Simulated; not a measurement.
Input file:

```yaml
crystal:
  periodic: [false, false, false]
  atoms:
    - {symbol: Ga, position_ang: [0.000000, 0.000000, 0.000000]}
    - {symbol: Li, position_ang: [0.000000, 0.000000, 2.808800]}
basis:
  gaussian: {orbitals: cc-pVDZ, point_charges: [{charge: 1.00, position_ang: [2.504, 0.358, -0.719]}]}
total_charge: -1
magnetization: {spin_polarized: false, initial_magnetization: 5}
correlation: {method: fic_mrcisd_q, electrons: outside_noble_gas, active_space: {window: {electrons: 3, orbitals: 5}, states: [{multiplicity: 2, weights: [0.5, 0.5, 0.5, 1]}], root: 3}}
```

```sh
$ dft run in.yaml --threads 1 --pin off --events-out ev --progress --plain --max-ram 2393MiB
```

What does the program do with this input?

Stopped by an error. The input was made wrong on purpose (far too many unpaired electrons), so the run isn't a sound calculation of what was asked.
```
761 factors; integrals over basis functions are off by at most 2.5e-7 eV
mean field evaluation 1: about -52535.5176 eV, gradient 1.3e1 eV
mean field evaluation 2: about -52535.5364 eV, gradient 1.3e1 eV
mean field evaluation 4: about -52538.3466 eV, gradient 9.0e-1 eV
mean field evaluation 8: about -52538.3883 eV, gradient 2.4e-3 eV
mean field evaluation 16: about -52538.3874 eV, gradient 1.7e-1 eV
mean field -52538.38831546 eV, -1930.7501587944 hartree, gradient 1.7e-6 eV, S^2 8.750000; 3 other end points of the search recorded, 0 dependent functions left out
reference -52538.38831546 eV, -1930.7501587944 hartree; 20, 15 occupied and 21, 26 virtual orbitals, 761 factors
Error: 3 electrons in 5 orbitals form no window around the highest filled level of the reference
```

Time and hardware: the calculation behind this (2 atoms in its input) lasted 0.78 s of wall time on one thread of Arm Neoverse V2. The host was shared with other jobs. The program was a development build.
